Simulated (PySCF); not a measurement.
1,2-butanediamine, C4H12N2.
SMILES with atom numbers: `[CH3:1][CH2:2][C@H:3]([NH2:4])[CH2:5][NH2:6]` (hydrogens: H7, H8, H9 on C1; H10, H11 on C2; H12 on C3; H13, H14 on N4; H15, H16 on C5; H17, H18 on N6)

Computed with PBE0-D3(BJ)/def2-SVP geometry optimisation, gas phase in PySCF.

Problem. Give the optimised bond lengths and angles.

Solution. 
```json
{"bond": "C1–C2", "length (bohr)": "2.871", "order": "single"}
{"bond": "C2–C3", "length (bohr)": "2.898", "order": "single"}
{"bond": "C3–N4", "length (bohr)": "2.754", "order": "single"}
{"bond": "C3–C5", "length (bohr)": "2.890", "order": "single"}
{"bond": "C5–N6", "length (bohr)": "2.746", "order": "single"}
{"bond": "C1–H7, C1–H8, C1–H9", "length (bohr)": "2.082", "order": "single"}
{"bond": "C2–H10", "length (bohr)": "2.086", "order": "single"}
{"bond": "C2–H11", "length (bohr)": "2.086", "order": "single"}
{"bond": "C3–H12", "length (bohr)": "2.089", "order": "single"}
{"bond": "N4–H13, N4–H14", "length (bohr)": "1.925", "order": "single"}
{"bond": "C5–H15", "length (bohr)": "2.095", "order": "single"}
{"bond": "C5–H16", "length (bohr)": "2.083", "order": "single"}
{"bond": "N6–H17, N6–H18", "length (bohr)": "1.923", "order": "single"}
```

Bonds in one row agree within 0.02 bohr and their mean is given. Orders are formal, as drawn. A selection of angles:
```json
{"angle": "C2–C1–H7", "degrees": "111.5"}
{"angle": "H7–C1–H8", "degrees": "107.4"}
{"angle": "C1–C2–C3", "degrees": "114.2"}
{"angle": "C1–C2–H10", "degrees": "110.6"}
{"angle": "C1–C2–H11", "degrees": "109.5"}
{"angle": "C3–C2–H10", "degrees": "107.6"}
{"angle": "C3–C2–H11", "degrees": "108.6"}
{"angle": "H10–C2–H11", "degrees": "106.1"}
{"angle": "C2–C3–N4", "degrees": "114.6"}
{"angle": "C2–C3–C5", "degrees": "111.2"}
{"angle": "C2–C3–H12", "degrees": "108.3"}
{"angle": "N4–C3–C5", "degrees": "108.3"}
{"angle": "N4–C3–H12", "degrees": "107.0"}
{"angle": "C5–C3–H12", "degrees": "107.1"}
{"angle": "C3–N4–H13", "degrees": "109.0"}
{"angle": "C3–N4–H14", "degrees": "110.9"}
{"angle": "H13–N4–H14", "degrees": "106.1"}
{"angle": "C3–C5–N6", "degrees": "110.4"}
{"angle": "C3–C5–H15", "degrees": "108.1"}
{"angle": "C3–C5–H16", "degrees": "108.8"}
{"angle": "N6–C5–H15", "degrees": "113.6"}
{"angle": "N6–C5–H16", "degrees": "108.7"}
{"angle": "H15–C5–H16", "degrees": "107.0"}
{"angle": "C5–N6–H17", "degrees": "108.9"}
{"angle": "C5–N6–H18", "degrees": "110.8"}
{"angle": "H17–N6–H18", "degrees": "106.2"}
```

Dihedral angles: C1–C2–C3–N4 -55° (synclinal); C2–C3–C5–N6 72° (synclinal).

N4 (primary amine nitrogen) is pyramidal (angles 110.9°, 109.0° and 106.1°, sum 325.9°, 0.39 Å off the plane of its three neighbours). N6 (primary amine nitrogen) is pyramidal (angles 110.8°, 108.9° and 106.2°, sum 325.8°, 0.39 Å off the plane of its three neighbours). Of the pairs four or more bonds apart, N4···H17 is among the closest relative to their van der Waals radii: 2.59 Å, 94 % of the sum of Bondi's values.

Point group: C1 (no symmetry element, even within 0.4 Å). No frequency check. One conformer, not necessarily the lowest (C1–C2–C3–N4 -55°, C2–C3–N4–H -47° and 70°, C2–C3–C5–N6 72°, C3–C5–N6–H 77° and -166°).

The run took 59 s of wall time on Arm Neoverse V1, one thread, on a shared host, and the process peaked at 0.76 GiB of memory. This is the geometry optimisation.
